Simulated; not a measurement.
Reaction (atomization): `CC1N=C1N` → 3 C• + 6 H• + 2 N•

Program: an electronic-structure code. Geometries: PBE0-D4/def2-TZVP. ΔE: electronic, gas phase. CBS: MP2 limit from def2 TZ/QZ plus the TZ coupled-cluster correction, frozen cores. This one scheme is used for every species, atoms too. DFT in def2-TZVPP. B3LYP here is the variant with VWN-RPA as its local correlation; programs differ in this. HSE06 is defined as in plane-wave codes. No spin–orbit coupling; open shells (•) take unrestricted orbitals. Spin–orbit coupling would lower the free atoms: a little for C. Each species was taken in one conformer, which may not be the lowest.

```csv
level,ΔE (kJ/mol),difference from CCSD(T)/CBS
revPBE-D4,4441.6,69.4
BLYP-D4,4435.5,63.3
PBE0-D4,4445.4,73.2
B3LYP-D4,4412.1,39.9
HSE06-D4,4449.4,77.2
B2PLYP,4356.5,-15.7
PBE-QIDH,4369.4,-2.8
B3LYP,4383.2,11.0
r2SCANh,4354.6,-17.6
LC-ωPBE,4412.3,40.1
MP2/def2-SVP,4217.4,-154.8
CCSD/def2-SVP,4086.0,-286.2
MP2/def2-TZVPP,4339.6,-32.6
MP2/def2-QZVPP,4415.4,43.2
SCS-MP2/def2-QZVPP,4410.2,38.0
CCSD/CBS(def2),4287.8,-84.4
CCSD(T)/CBS,4372.2,0
```

Largest T1 diagnostic among the species: 0.012.

In def2-TZVPP, CCSD(T) changes the Hartree–Fock value by +1256.5 kJ/mol (the triples alone add +84.3 kJ/mol) and MP2 changes it by +1351.8 kJ/mol; breaking electron pairs costs correlation energy, which Hartree–Fock lacks. From PBE to PBE0 (25 % exact exchange), in def2-TZVPP and without D4, ΔE moves by −120.0 kJ/mol: exact exchange takes away binding that semilocal exchange gives to molecules.

For atomizations the MP2-based limit and the directly extrapolated one differ by several kJ/mol either way, and by 10 to 25 for some Ge, Se and Sn compounds, so smaller differences from it don't rank the levels.

Wall times of runs on species here (11 atoms): revPBE-D4/def2-TZVPP single point, 1.4 s; LC-wPBE/def2-TZVPP single point, 1.9 s; PBE0-D4/def2-TZVPP single point, 3.4 s; PBE-D4/def2-TZVPP single point, 9.5 s; PBE0-D4/def2-TZVP relaxation, 37 s; CCSD(T)/def2-TZVPP single point, 1.7 min. They ran on 4 threads of Intel Xeon Platinum 8259CL (where recorded). Some hosts were shared, and the program was a development build.
